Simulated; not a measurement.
Geometry (Å), basis def2-TZVP:
```xyz
2

S     -0.03369     0.50245     0.43125
H     -0.03871    -0.50614    -0.44640
```

Output of a run of the program:

```
Functional definition: B3LYP
integrals: 0.00 GiB planned
315 factors; their error is unknown
mean field: 0.08 GiB planned
mean field evaluation 1: about -10852.8425 eV, gradient 1.2e1 eV
mean field evaluation 2: about -10852.8134 eV, gradient 1.3e1 eV
mean field evaluation 4: about -10853.1472 eV, gradient 2.3e-1 eV
mean field evaluation 8: about -10853.1667 eV, gradient 9.3e-4 eV
mean field -10853.16669372 eV, -398.8465194537 hartree, gradient 1.0e-5 eV, S^2 0.000000; 0 other end points of the search recorded, 0 dependent functions left out
the calculation of the forces begins
reference -10853.16686348 eV, -398.8465256921 hartree; 9, 9 occupied and 34, 34 virtual orbitals, 315 factors
relax step   1: F+E_penalty+E_count = -10853.18429963 eV  Δ(F+E_penalty+E_count) = +0.000e0 eV  max|allowed force component| = 2.302e-1 eV/Å  Δτ_max = 0.0000 Å  (22 SCF iters, accepted)
these checks for a lower state are left out or cut short: starts, cluster_reference, orbital_swaps, neighbouring_geometries, increment
integrals: 0.00 GiB planned
315 factors; their error is unknown
mean field: 0.08 GiB planned
mean field evaluation 16: about -10853.1682 eV, gradient 6.9e-2 eV
mean field -10853.16819380 eV, -398.8465745806 hartree, gradient 1.4e-5 eV, S^2 0.000000; 0 other end points of the search recorded, 0 dependent functions left out
the calculation of the forces begins
reference -10853.16836357 eV, -398.8465808193 hartree; 9, 9 occupied and 34, 34 virtual orbitals, 315 factors
relax step   2: F+E_penalty+E_count = -10853.18579928 eV  Δ(F+E_penalty+E_count) = -1.500e-3 eV  max|allowed force component| = 9.742e-2 eV/Å  Δτ_max = 0.0035 Å  (25 SCF iters, accepted)
these checks for a lower state are left out or cut short: starts, cluster_reference, orbital_swaps, neighbouring_geometries, increment
integrals: 0.00 GiB planned
315 factors; their error is unknown
mean field: 0.08 GiB planned
mean field -10853.16853149 eV, -398.8465869904 hartree, gradient 1.4e-5 eV, S^2 0.000000; 0 other end points of the search recorded, 0 dependent functions left out
the calculation of the forces begins
reference -10853.16870125 eV, -398.8465932291 hartree; 9, 9 occupied and 34, 34 virtual orbitals, 315 factors
relax step   3: F+E_penalty+E_count = -10853.18613668 eV  Δ(F+E_penalty+E_count) = -3.374e-4 eV  max|allowed force component| = 1.868e-3 eV/Å  Δτ_max = 0.0026 Å  (26 SCF iters, accepted)
integrals: 0.00 GiB planned
315 factors; their error is unknown
mean field: 0.08 GiB planned
mean field evaluation 32: about -10852.8348 eV, gradient 1.3e1 eV
mean field -10853.16853149 eV, -398.8465869904 hartree, gradient 1.4e-5 eV, S^2 0.000000; 1 other end points of the search recorded, 0 dependent functions left out
the calculation of the forces begins
reference -10853.16870125 eV, -398.8465932291 hartree; 9, 9 occupied and 34, 34 virtual orbitals, 315 factors
Total energy: -10853.18630645 eV, -398.8472402081 hartree
Atom 0 at    -0.033664     0.507002     0.435213 Å, force     0.000009     0.001868     0.001625 eV/Å
Atom 1 at    -0.038738    -0.510695    -0.450367 Å, force    -0.000009    -0.001868    -0.001625 eV/Å
Dipole moment:    -0.000521    -0.104526    -0.090957 e Å
```

### Question
Write an input that produces this run.

### Answer
One answer among several that fit: 
Input:
```yaml
crystal:
  periodic: [false, false, false]
  atoms:
    - {symbol: S, position_ang: [-0.03368648, 0.50244739, 0.43124962]}
    - {symbol: H, position_ang: [-0.03871499, -0.50614127, -0.44640386]}
basis:
  gaussian:
    orbitals: def2-TZVP
hamiltonian:
  xc: b3lyp
  dispersion: d3bj
total_charge: -1
relax: {f_tol: 0.002, max_steps: 150}
```
